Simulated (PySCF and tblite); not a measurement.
Results of a calculation; reference values are marked as such.
C3H4O2, numbered as in [CH2:1]=[CH:2][O:3][CH:4]=[O:5]. The same 2 conformers on PBE0-D3(BJ)/def2-SVP geometries, with only the basis set of the single-point energies changed (functional PBE0, solvent none (gas phase), D3(BJ) where defined; PySCF).

Torsions listed: C1–C2–O3–C4, C2–O3–C4–O5.

| conformer | shape | symmetry | dipole D |
| --- | --- | --- | --- |
| 1 | 180°, 0° | Cs | 1.63 |
| 2 | 0°, 0° | Cs | 1.75 |

Energies (kcal/mol) above conformer 1 and its weight at 298.15 K (thermal terms from GFN2-xTB):

| basis set | E(2) − E(1) | weight of 1 (%) |
| --- | --- | --- |
| def2-TZVP | 2.84 | 99 |
| 6-31G* | 2.43 | 98 |
| def2-SVP | 2.17 | 97 |
| pcseg-1 | 2.20 | 98 |
| 6-311G** | 2.32 | 98 |
| def2-SVPD | 2.63 | 99 |
| pcseg-2 | ? | ? |

Question: What does pcseg-2 give?

Answer: E(2) − E(1) = 2.84 kcal/mol, weight of conformer 1 99 %.

Question: How much does the choice of basis set matter?

Answer: The widest range is that of E(2) − E(1), which runs from 2.17 (def2-SVP) to 2.84 kcal/mol (pcseg-2), a spread of 0.67, against RT = 0.59.

Time and hardware: 7 timed runs behind this (inputs of 9 atoms) took 4.2 to 22 s of wall time each (median 7.8 s), on one thread of Arm Neoverse V2. The hosts were shared, so the times are rough.
